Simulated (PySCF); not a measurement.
**C2H (SMILES [C]#C) at UCCSDT/STO-3G**

Aim: the vertical doublet–quartet gap of C2H at UCCSDT/STO-3G, from 2 runs. 

The results are computed with PySCF 2.14.0.

20 further runs of the same task are left out: 6 that didn't finish, 14 set aside as unsound or not needed.

## 1. The structure to begin with

The species is C2H (3 atoms), meant as a doublet with charge 0. SMILES: `[C]#C`. Geometry: relaxed at PBE0-D4/def2-TZVP.

Bond lengths: C1–C2 1.200 Å, C2–H3 1.066 Å. Angles: C1–C2–H3 179.9°.

## 2. The energy at UCCSDT/STO-3G

File start.xyz:

```xyz
3
C2H
C      0.615300     0.875800     0.435300
C     -0.023900    -0.034000    -0.016400
H     -0.591400    -0.841800    -0.418800
```

File calc.py:

```python
from pyscf import gto, scf, cc

mol = gto.Mole()
mol.atom = 'start.xyz'
mol.basis = 'sto-3g'
mol.max_memory = 1860
mol.verbose = 4
mol.spin = 1
mol.build()

mf = scf.UHF(mol)
mf.conv_tol = 1e-10
mf.kernel()
if not mf.converged:
    mf = mf.newton().run(mf.mo_coeff, mf.mo_occ)

mycc = cc.CCSDT(mf, frozen=2)
mycc.kernel()
e_final = mycc.e_tot
print('E = %.10f Eh' % e_final)
```

Run with:

```
$ OMP_NUM_THREADS=1 python calc.py
```

The program printed:

```text
PySCF version 2.14.0

[INPUT] num. atoms = 3
[INPUT] num. electrons = 13
[INPUT] charge = 0
[INPUT] spin (= nelec alpha-beta = 2S) = 1
[INPUT] symmetry False subgroup None
[INPUT] Mole.unit = angstrom
[INPUT] Symbol           X                Y                Z      unit          X                Y                Z       unit  Magmom
[INPUT]  1 C      0.615300000000   0.875800000000   0.435300000000 AA    1.162748484445   1.655022139894   0.822597782023 Bohr   0.0
[INPUT]  2 C     -0.023900000000  -0.034000000000  -0.016400000000 AA   -0.045164454377  -0.064250688235  -0.030991508443 Bohr   0.0
[INPUT]  3 H     -0.591400000000  -0.841800000000  -0.418800000000 AA   -1.117584030068  -1.590771451659  -0.791417300968 Bohr   0.0

nuclear repulsion = 20.2527146721857
number of shells = 7
number of NR pGTOs = 33
number of NR cGTOs = 11
basis = sto-3g
ecp = {}

******** <class 'pyscf.scf.uhf.UHF'> ********
method = UHF
initial guess = minao
damping factor = 0
level_shift factor = 0
DIIS = <class 'pyscf.scf.diis.CDIIS'>
diis_start_cycle = 1
diis_space = 8
diis_damp = 0
SCF conv_tol = 1e-10
SCF conv_tol_grad = None
SCF max_cycles = 50
direct_scf = True
direct_scf_tol = 1e-13
number electrons alpha = 7  beta = 6
Set gradient conv threshold to 1e-05
init E= -75.3664693895829
[... the frontier-level lines of each cycle are left out ...]


[... 77 lines left out ...]
converged SCF energy = -75.1954660386894  <S^2> = 1.2663832  2S+1 = 2.4628302
[... 17 lines left out ...]
WARN: A large `blksize_v_aaa` is being used, which may cause large memory consumption
[... 3 lines left out ...]
WARN: A large `blksize_v_aab` is being used, which may cause large memory consumption
      for storing contraction intermediates. If memory is sufficient, consider using
      `pyscf.cc.uccsdt_highm.UCCSDT` instead.

Approximate memory usage estimate
    T3 memory                19.4 KB
    R3 memory                19.4 KB
    ERIs memory               154 KB
    T1-ERIs memory            154 KB
    Intermediates memory      154 KB
    Block workspace           122 KB
Total estimated memory        642 KB
Init t2, MP2 energy = -0.0873394299443989
Init E_corr(UCCSDT) = -0.0873394299444015
cycle =  1  E_corr(UCCSDT) = -0.100694641533  dE = -1.335521158877e-02  norm(d tamps) = 9.56650764e-02
cycle =  2  E_corr(UCCSDT) = -0.111059470437  dE = -1.036482890381e-02  norm(d tamps) = 6.36014273e-02
cycle =  3  E_corr(UCCSDT) = -0.134637650077  dE = -2.357817963961e-02  norm(d tamps) = 4.86342742e-02
cycle =  4  E_corr(UCCSDT) = -0.135613552664  dE = -9.759025875628e-04  norm(d tamps) = 1.56476582e-02
cycle =  5  E_corr(UCCSDT) = -0.136426264009  dE = -8.127113443798e-04  norm(d tamps) = 8.95313008e-03
cycle =  6  E_corr(UCCSDT) = -0.137902117642  dE = -1.475853633774e-03  norm(d tamps) = 5.84085068e-03
cycle =  7  E_corr(UCCSDT) = -0.137425319569  dE =  4.767980729296e-04  norm(d tamps) = 2.38409810e-03
cycle =  8  E_corr(UCCSDT) = -0.137752235713  dE = -3.269161439052e-04  norm(d tamps) = 1.04589358e-03
cycle =  9  E_corr(UCCSDT) = -0.137819864318  dE = -6.762860519255e-05  norm(d tamps) = 4.15679555e-04
cycle = 10  E_corr(UCCSDT) = -0.137833078273  dE = -1.321395500001e-05  norm(d tamps) = 1.18978516e-04
cycle = 11  E_corr(UCCSDT) = -0.137827904944  dE =  5.173329335806e-06  norm(d tamps) = 6.70314668e-05
cycle = 12  E_corr(UCCSDT) = -0.137825094106  dE =  2.810838627326e-06  norm(d tamps) = 2.94812473e-05
cycle = 13  E_corr(UCCSDT) = -0.137824766282  dE =  3.278233270398e-07  norm(d tamps) = 1.67987184e-05
cycle = 14  E_corr(UCCSDT) = -0.137826896767  dE = -2.130484746843e-06  norm(d tamps) = 1.04252138e-05
cycle = 15  E_corr(UCCSDT) = -0.137827940674  dE = -1.043906926457e-06  norm(d tamps) = 4.13858435e-06
cycle = 16  E_corr(UCCSDT) = -0.137828274989  dE = -3.343149743706e-07  norm(d tamps) = 1.76286351e-06
cycle = 17  E_corr(UCCSDT) = -0.137828234150  dE =  4.083860408177e-08  norm(d tamps) = 8.13038943e-07
UCCSDT converged
E(UCCSDT) = -75.33329427283965   E_corr = -0.1378282341502341
E_corr(same-spin) = -0.0107530930358237
E_corr(oppo-spin) = -0.12707514111441
E = -75.3332942728 Eh
```

Run time: 1.1 s. Hardware: 1 thread of Arm Neoverse V1, shared host; peak memory 0.1 GiB.

## 3. The quartet at the same level

File input.py:

```python
from pyscf import gto, cc

system = gto.Mole()
system.atom = '''
C    0.615300   0.875800   0.435300
C   -0.023900  -0.034000  -0.016400
H   -0.591400  -0.841800  -0.418800
'''
system.basis = 'sto-3g'
system.spin = 3
system.verbose = 3
system.charge = 0
system.max_memory = 1860
system.build()

hf = system.UHF()
hf.conv_tol = 1e-10
hf.kernel()
if not hf.converged:
    hf = hf.newton().run(hf.mo_coeff, hf.mo_occ)

mycc = cc.CCSDT(hf, frozen=2)
mycc.kernel()
etot = mycc.e_tot
print('E = %.10f Eh' % etot)
```

Run with:

```
$ OMP_NUM_THREADS=1 python input.py
```

The program printed:

```text
WARN: HOMO 0.285938081827807 >= LUMO -0.21910499894055

converged SCF energy = -74.9499040092764  <S^2> = 3.7549276  2S+1 = 4.002463
_make_eris_incore_UCCSDT

WARN: A large `blksize_v_aaa` is being used, which may cause large memory consumption
      for storing contraction intermediates. If memory is sufficient, consider using
      `pyscf.cc.uccsdt_highm.UCCSDT` instead.

WARN: A large `blksize_v_aab` is being used, which may cause large memory consumption
      for storing contraction intermediates. If memory is sufficient, consider using
      `pyscf.cc.uccsdt_highm.UCCSDT` instead.

UCCSDT converged
E(UCCSDT) = -75.03934076166279   E_corr = -0.08943675238636142
E_corr(same-spin) = -0.00653184989316038
E_corr(oppo-spin) = -0.0829049024932011
E = -75.0393407617 Eh
```

Run time: 1.2 s. Hardware: 1 thread of Arm Neoverse V1, shared host; peak memory 0.12 GiB.

## 4. Results

Level: UCCSDT/STO-3G, 2 core orbitals frozen.

| quantity | value |
| --- | --- |
| doublet: total energy | -75.33329 Eh |
| doublet: dipole moment (Hartree–Fock density) | 0.20 D |
| doublet: HOMO energy (Hartree–Fock orbitals) (highest over α and β) | -9.96 eV |
| doublet: LUMO energy (Hartree–Fock orbitals) (lowest over α and β) | 5.55 eV |
| doublet: correlation energy (2 core orbitals frozen) | -137.8 mEh |
| doublet: ⟨S²⟩ of the reference determinant | 1.266 |
| doublet: T1 diagnostic | 0.073 |
| quartet: total energy | -75.03934 Eh |
| quartet: dipole moment (Hartree–Fock density) | 0.15 D |
| quartet: HOMO energy (Hartree–Fock orbitals) (highest over α and β) | -2.93 eV |
| quartet: LUMO energy (Hartree–Fock orbitals) (lowest over α and β) | 4.08 eV |
| quartet: correlation energy (2 core orbitals frozen) | -89.4 mEh |
| quartet: ⟨S²⟩ of the reference determinant | 3.755 |
| quartet: T1 diagnostic | 0.013 |
| vertical energy of the quartet above the doublet | 7.999 eV |

In words: At this shape the quartet lies 8.00 eV (184 kcal/mol) above the doublet. In a minimal basis such a difference can be off by several eV, whatever the method. ⟨S²⟩ (doublet) is 1.27 where a pure doublet has 0.75: the reference is spin-contaminated. The T1 diagnostic (doublet) of 0.073 is above the customary mark for such species, so a single reference may not serve. Mulliken charges (doublet) of the mean-field density run from -0.12 on C2 to +0.11 on H3.
